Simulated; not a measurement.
For CdCl2 (R-3m, No. 166), PBE-D4 (PAW) gives:

```
Item                    Value
-------------------  --------
lattice parameter a   3.859 Å
c axis length        17.608 Å
```

Problem. What does HSE06 (plane waves, PAW) give for the same quantities?

Solution. 
- lattice constant a: 3.883 Å (rises by 0.6 %)
- lattice parameter c: 19.688 Å (increases by 12 %)

Changes are worked out from the printed values.

Unless a cell is named, each level is at its own relaxed cell (PBE-D4 25.23, HSE06 28.57 Å³/atom).

The program's density-functional and Hartree–Fock values are scalar-relativistic unless marked +SOC, with PAW data made under PBE.
